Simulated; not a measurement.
**The pair CO₂···COS: a pair, distance and angle**

A grid of calculations on the pair CO₂···COS, to see where the energy is lowest and how it rises around there.

Computed with an electronic-structure code. Level: RKS BHLYP-D4/def2-SVPD.

## Step 1: The starting structure

6 atoms, charge 0, spin multiplicity 1.

Atoms are counted from 1 here; the program's logs count them from 0.

Bond lengths: O1–C2 1.174 Å, C2–O3 1.175 Å, O4–C5 1.174 Å, C5–S6 1.575 Å. Angles: O1–C2–O3 179.7°, O4–C5–S6 180.0°.

Coordinates:

```xyz
6
C2O3S
O     0.0309    1.0567   -2.3928
C     0.0011   -0.0607   -2.0352
O    -0.0308   -1.1809   -1.6830
O     0.1923    0.6734    0.8977
C     0.0193    0.1243    1.9205
S    -0.2128   -0.6128    3.2927
```

This geometry comes from a loose relaxation at PBE in a small basis, which is not shown.

## Step 2: Geometry optimisation

Input file input.yaml:

```yaml
crystal:
  periodic: [false, false, false]
  atoms:
    - { symbol: O, position_ang: [0.03091, 1.056743, -2.392751] }
    - { symbol: C, position_ang: [0.001086, -0.060735, -2.035159] }
    - { symbol: O, position_ang: [-0.030786, -1.180922, -1.683] }
    - { symbol: O, position_ang: [0.192261, 0.673396, 0.897713] }
    - { symbol: C, position_ang: [0.019336, 0.124295, 1.920528] }
    - { symbol: S, position_ang: [-0.212806, -0.612776, 3.29267] }
basis:
  gaussian: { orbitals: def2-SVPD }
hamiltonian:
  xc: { name: BHLYP }
  dispersion: d4
output:
  forces: true
relax:
  f_tol: 0.003
  max_steps: 120
```

The run is started by

```
> dft run input.yaml --threads 1 --pin off --max-ram 2560MiB --backend cpu --events-out ev --progress --plain --runs-dir out
```

Output:

```text
Warning: RAYON_NUM_THREADS=1 ignored (pool sized by the plan → 1); use --threads N
The last accepted step is kept in <dir> (removed where the run ends without a failure and the disk answers)
Engine: dft, aarch64-unknown-linux-gnu
Functional definition: BHLYP
  parameter a = 0.5
  exchange = (1 - a)*b88_x + a*exact_x
  correlation = lyp_c
1409 factors; integrals over basis functions are off by at most 3.0e-4 eV
mean field evaluation 1: about -19032.3217 eV, gradient 5.6e1 eV
mean field evaluation 2: about -19025.9205 eV, gradient 8.3e1 eV
mean field evaluation 4: about -19037.6142 eV, gradient 3.8e0 eV
mean field evaluation 8: about -19037.7630 eV, gradient 2.7e-1 eV
mean field evaluation 16: about -19037.7632 eV, gradient 3.4e-5 eV
mean field -19037.76315752 eV, -699.6248917796 hartree, gradient 3.8e-5 eV, S^2 0.000000; 0 other end points of the search recorded, 0 dependent functions left out
the calculation of the forces begins
reference -19037.76336324 eV, -699.6248993397 hartree; 26, 26 occupied and 110, 110 virtual orbitals, 1409 factors
relax step   1: F+E_penalty+E_count = -19037.88704562 eV  Δ(F+E_penalty+E_count) = +0.000e0 eV  max|allowed force component| = 2.793e0 eV/Å  Δτ_max = 0.0000 Å  (31 SCF iters, accepted)
these checks for a lower state are left out or cut short: starts, cluster_reference, orbital_swaps, neighbouring_geometries, increment
1409 factors; integrals over basis functions are off by at most 3.3e-4 eV
mean field -19037.88697128 eV, -699.6294418513 hartree, gradient 2.3e-5 eV, S^2 0.000000; 0 other end points of the search recorded, 0 dependent functions left out
the calculation of the forces begins
reference -19037.88717367 eV, -699.6294492889 hartree; 26, 26 occupied and 110, 110 virtual orbitals, 1409 factors
relax step   2: F+E_penalty+E_count = -19038.01694836 eV  Δ(F+E_penalty+E_count) = -1.299e-1 eV  max|allowed force component| = 2.541e-1 eV/Å  Δτ_max = 0.1015 Å  (35 SCF iters, accepted)
these checks for a lower state are left out or cut short: starts, cluster_reference, orbital_swaps, neighbouring_geometries, increment
1409 factors; integrals over basis functions are off by at most 3.1e-4 eV
mean field evaluation 32: about -19037.8916 eV, gradient 2.1e-5 eV
mean field -19037.89157291 eV, -699.6296109581 hartree, gradient 2.1e-5 eV, S^2 0.000000; 0 other end points of the search recorded, 0 dependent functions left out
the calculation of the forces begins
reference -19037.89177652 eV, -699.6296184408 hartree; 26, 26 occupied and 110, 110 virtual orbitals, 1409 factors
relax step   3: F+E_penalty+E_count = -19038.01865126 eV  Δ(F+E_penalty+E_count) = -1.703e-3 eV  max|allowed force component| = 1.528e-1 eV/Å  Δτ_max = 0.0614 Å  (36 SCF iters, accepted)
[... from here on, the SCF cycles and remarks between the steps are left out ...]
relax step   4: F+E_penalty+E_count = -19038.01912765 eV  Δ(F+E_penalty+E_count) = -4.764e-4 eV  max|allowed force component| = 6.694e-2 eV/Å  Δτ_max = 0.0189 Å  (36 SCF iters, accepted)
relax step   5: F+E_penalty+E_count = -19038.01925604 eV  Δ(F+E_penalty+E_count) = -1.284e-4 eV  max|allowed force component| = 2.056e-2 eV/Å  Δτ_max = 0.0124 Å  (37 SCF iters, accepted)
relax step   6: F+E_penalty+E_count = -19038.01935235 eV  Δ(F+E_penalty+E_count) = -9.631e-5 eV  max|allowed force component| = 1.183e-2 eV/Å  Δτ_max = 0.0160 Å  (37 SCF iters, accepted)
relax step   7: F+E_penalty+E_count = -19038.01948474 eV  Δ(F+E_penalty+E_count) = -1.324e-4 eV  max|allowed force component| = 1.083e-1 eV/Å  Δτ_max = 0.0550 Å  (36 SCF iters, accepted)
relax step   8: F+E_penalty+E_count = -19038.01961869 eV  Δ(F+E_penalty+E_count) = -1.339e-4 eV  max|allowed force component| = 4.724e-2 eV/Å  Δτ_max = 0.0064 Å  (38 SCF iters, accepted)
relax step   9: F+E_penalty+E_count = -19038.01971462 eV  Δ(F+E_penalty+E_count) = -9.593e-5 eV  max|allowed force component| = 1.330e-2 eV/Å  Δτ_max = 0.0146 Å  (36 SCF iters, accepted)
relax step  10: F+E_penalty+E_count = -19038.01985962 eV  Δ(F+E_penalty+E_count) = -1.450e-4 eV  max|allowed force component| = 1.113e-1 eV/Å  Δτ_max = 0.0644 Å  (35 SCF iters, accepted)
relax step  11: F+E_penalty+E_count = -19038.02006725 eV  Δ(F+E_penalty+E_count) = -2.076e-4 eV  max|allowed force component| = 6.912e-2 eV/Å  Δτ_max = 0.0257 Å  (37 SCF iters, accepted)
relax step  12: F+E_penalty+E_count = -19038.02043375 eV  Δ(F+E_penalty+E_count) = -3.665e-4 eV  max|allowed force component| = 1.350e-1 eV/Å  Δτ_max = 0.0702 Å  (34 SCF iters, accepted)
relax step  13: F+E_penalty+E_count = -19038.02072940 eV  Δ(F+E_penalty+E_count) = -2.956e-4 eV  max|allowed force component| = 1.180e-1 eV/Å  Δτ_max = 0.0295 Å  (37 SCF iters, accepted)
relax step  14: F+E_penalty+E_count = -19038.02110377 eV  Δ(F+E_penalty+E_count) = -3.744e-4 eV  max|allowed force component| = 1.386e-1 eV/Å  Δτ_max = 0.0603 Å  (35 SCF iters, accepted)
relax step  15: F+E_penalty+E_count = -19038.02143904 eV  Δ(F+E_penalty+E_count) = -3.353e-4 eV  max|allowed force component| = 1.236e-1 eV/Å  Δτ_max = 0.0331 Å  (36 SCF iters, accepted)
relax step  16: F+E_penalty+E_count = -19038.02188636 eV  Δ(F+E_penalty+E_count) = -4.473e-4 eV  max|allowed force component| = 6.453e-2 eV/Å  Δτ_max = 0.0414 Å  (36 SCF iters, accepted)
relax step  17: F+E_penalty+E_count = -19038.02214640 eV  Δ(F+E_penalty+E_count) = -2.600e-4 eV  max|allowed force component| = 1.544e-1 eV/Å  Δτ_max = 0.0539 Å  (34 SCF iters, accepted)
relax step  18: F+E_penalty+E_count = -19038.02246645 eV  Δ(F+E_penalty+E_count) = -3.201e-4 eV  max|allowed force component| = 5.642e-2 eV/Å  Δτ_max = 0.0405 Å  (36 SCF iters, accepted)
relax step  19: F+E_penalty+E_count = -19038.02264109 eV  Δ(F+E_penalty+E_count) = -1.746e-4 eV  max|allowed force component| = 4.766e-2 eV/Å  Δτ_max = 0.0313 Å  (36 SCF iters, accepted)
relax step  20: F+E_penalty+E_count = -19038.02273793 eV  Δ(F+E_penalty+E_count) = -9.684e-5 eV  max|allowed force component| = 1.144e-1 eV/Å  Δτ_max = 0.0502 Å  (36 SCF iters, accepted)
relax step  21: F+E_penalty+E_count = -19038.02283278 eV  Δ(F+E_penalty+E_count) = -9.486e-5 eV  max|allowed force component| = 5.483e-2 eV/Å  Δτ_max = 0.0082 Å  (37 SCF iters, accepted)
relax step  22: F+E_penalty+E_count = -19038.02290480 eV  Δ(F+E_penalty+E_count) = -7.202e-5 eV  max|allowed force component| = 2.610e-2 eV/Å  Δτ_max = 0.0247 Å  (37 SCF iters, accepted)
relax step  23: F+E_penalty+E_count = -19038.02293749 eV  Δ(F+E_penalty+E_count) = -3.269e-5 eV  max|allowed force component| = 7.093e-2 eV/Å  Δτ_max = 0.0452 Å  (36 SCF iters, accepted)
relax step  24: F+E_penalty+E_count = -19038.02297856 eV  Δ(F+E_penalty+E_count) = -4.107e-5 eV  max|allowed force component| = 2.187e-2 eV/Å  Δτ_max = 0.0039 Å  (37 SCF iters, accepted)
relax step  25: F+E_penalty+E_count = -19038.02297890 eV  Δ(F+E_penalty+E_count) = -3.379e-7 eV  max|allowed force component| = 2.078e-2 eV/Å  Δτ_max = 0.0002 Å  (22 SCF iters, accepted)
relax step  26: F+E_penalty+E_count = -19038.02299032 eV  Δ(F+E_penalty+E_count) = -1.142e-5 eV  max|allowed force component| = 5.032e-4 eV/Å  Δτ_max = 0.0054 Å  (37 SCF iters, accepted)
relax step  27: F+E_penalty+E_count = -19038.02300877 eV  Δ(F+E_penalty+E_count) = -1.845e-5 eV  max|allowed force component| = 7.214e-3 eV/Å  Δτ_max = 0.0204 Å  (36 SCF iters, accepted)
relax step  28: F+E_penalty+E_count = -19038.02299032 eV  Δ(F+E_penalty+E_count) = +1.844e-5 eV  max|allowed force component| = 6.806e-2 eV/Å  Δτ_max = 0.0399 Å  (36 SCF iters, rejected (line search))
relax step  29: F+E_penalty+E_count = -19038.02302123 eV  Δ(F+E_penalty+E_count) = -1.247e-5 eV  max|allowed force component| = 1.260e-2 eV/Å  Δτ_max = 0.0192 Å  (36 SCF iters, accepted)
relax step  30: F+E_penalty+E_count = -19038.02300821 eV  Δ(F+E_penalty+E_count) = +1.302e-5 eV  max|allowed force component| = 3.841e-2 eV/Å  Δτ_max = 0.0276 Å  (36 SCF iters, rejected (line search))
relax step  31: F+E_penalty+E_count = -19038.02302649 eV  Δ(F+E_penalty+E_count) = -5.256e-6 eV  max|allowed force component| = 9.523e-3 eV/Å  Δτ_max = 0.0132 Å  (37 SCF iters, accepted)
relax step  32: F+E_penalty+E_count = -19038.02302818 eV  Δ(F+E_penalty+E_count) = -1.688e-6 eV  max|allowed force component| = 8.921e-3 eV/Å  Δτ_max = 0.0087 Å  (37 SCF iters, accepted)
relax step  33: F+E_penalty+E_count = -19038.02302900 eV  Δ(F+E_penalty+E_count) = -8.220e-7 eV  max|allowed force component| = 5.392e-3 eV/Å  Δτ_max = 0.0038 Å  (37 SCF iters, accepted)
these checks for a lower state are left out or cut short: starts, cluster_reference, orbital_swaps, neighbouring_geometries, increment
1409 factors; integrals over basis functions are off by at most 4.1e-4 eV
mean field -19037.89966140 eV, -699.6299082047 hartree, gradient 2.0e-5 eV, S^2 0.000000; 0 other end points of the search recorded, 0 dependent functions left out
the calculation of the forces begins
reference -19037.89987057 eV, -699.6299158916 hartree; 26, 26 occupied and 110, 110 virtual orbitals, 1409 factors
relax step  34: F+E_penalty+E_count = -19038.02302950 eV  Δ(F+E_penalty+E_count) = -4.986e-7 eV  max|allowed force component| = 2.389e-3 eV/Å  Δτ_max = 0.0033 Å  (37 SCF iters, accepted)
1409 factors; integrals over basis functions are off by at most 4.1e-4 eV
mean field evaluation 256: about -19037.8996 eV, gradient 1.7e-1 eV
mean field -19037.89966140 eV, -699.6299082047 hartree, gradient 2.0e-5 eV, S^2 0.000000; 1 other end points of the search recorded, 0 dependent functions left out
the calculation of the forces begins
reference -19037.89987057 eV, -699.6299158916 hartree; 26, 26 occupied and 110, 110 virtual orbitals, 1409 factors
Total energy: -19038.02323867 eV, -699.6344495854 hartree
Atom 0 at     0.134277     1.160254    -2.076464 Å, force    -0.000003     0.000122     0.000261 eV/Å
Atom 1 at     0.030454     0.016081    -2.079619 Å, force     0.000035     0.000088    -0.000504 eV/Å
Atom 2 at    -0.073153    -1.127980    -2.097267 Å, force    -0.000032    -0.000192     0.000292 eV/Å
Atom 3 at    -0.011797    -0.006133     0.801566 Å, force     0.000007    -0.000050     0.000277 eV/Å
Atom 4 at    -0.028498    -0.015039     1.945615 Å, force    -0.000052     0.000023     0.002062 eV/Å
Atom 5 at    -0.051283    -0.027182     3.506170 Å, force     0.000044     0.000008    -0.002389 eV/Å
Dipole moment:    -0.003160    -0.001678     0.216220 e Å
```

Wall time 4.2 min (1 thread of Arm Neoverse V1, shared host); peak memory 0.33 GiB.

Along the way: (not every step is listed)

```csv
step,energy from step 1 (eV),largest force component (eV/Å)
1,0.0000,2.7934
2,-0.1299,0.2541
3,-0.1316,0.1528
4,-0.1321,0.0669
5,-0.1322,0.0206
6,-0.1323,0.0118
7,-0.1324,0.1083
8,-0.1326,0.0472
9,-0.1327,0.0133
11,-0.1330,0.0691
13,-0.1337,0.1180
15,-0.1344,0.1236
17,-0.1351,0.1544
19,-0.1356,0.0477
21,-0.1358,0.0548
23,-0.1359,0.0709
25,-0.1359,0.0208
27,-0.1360,0.0072
29,-0.1360,0.0126
30,-0.1360,0.0384
31,-0.1360,0.0095
32,-0.1360,0.0089
33,-0.1360,0.0054
34,-0.1360,0.0024
```

Close pairs (by a distance rule), those that changed most:

```csv
bond,before (Å),after (Å),change (Å)
O4–C5,1.174,1.144,-0.029
C2–O3,1.175,1.149,-0.026
O1–C2,1.174,1.149,-0.025
C5–S6,1.575,1.561,-0.014
```

(Continued in part 2 of 2.)
